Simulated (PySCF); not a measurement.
Task: Give a PBE0-D3(BJ)/def2-SVP geometry of `C1(C=C1)[C@H](O)C`.

Result: 
```xyz
14
C5H8O angstrom
C     -1.7592   -0.2011    0.2109
C     -0.5643    0.7404    0.1648
O     -0.3055    1.3140    1.4196
C      0.6715    0.0435   -0.3978
C      1.5568   -0.7833    0.4882
C      2.0315    0.3730    0.1277
H     -1.9972   -0.5975   -0.7887
H     -1.5450   -1.0585    0.8709
H     -2.6457    0.3192    0.6022
H     -0.8046    1.5879   -0.5018
H      0.1471    0.6493    1.9535
H      0.5567   -0.2453   -1.4569
H      1.6932   -1.7252    1.0151
H      2.8417    1.0981    0.1394
```

Orientation and origin are arbitrary. Atoms count from 1 in this order. Of the pairs four or more bonds apart, C5···H11 is among the closest relative to their van der Waals radii: 2.49 Å, 86 % of the sum of Bondi's values. The 3-membered ring C4–C5–C6 has internal angles of 51.5° to 64.5°. The 5 C–C bonds span 1.301 Å (C5=C6, drawn double) to 1.526 Å (C2–C4, drawn single), a spread of 0.225 Å.

Bonds between heavy atoms (Å): C1–C2 1.522, C2–O3 1.404, C2–C4 1.526, C4–C5 1.501, C5=C6 1.301, C4–C6 1.495.

Computed with PBE0-D3(BJ)/def2-SVP geometry optimisation, gas phase (PySCF 2.14.0).

Point group: C1 (no symmetry element, even within 0.4 Å). No frequency check. The numbers are those of one conformer (C1–C2–O3–H 78°, C1–C2–C4–C5 -84°).

Cost: the PBE0-D3(BJ)/def2-SVP geometry optimisation behind this (14 atoms in its input) took 46 s of wall time on one thread of Arm Neoverse N1, with a peak memory of 0.55 GiB. The host was shared with other jobs.
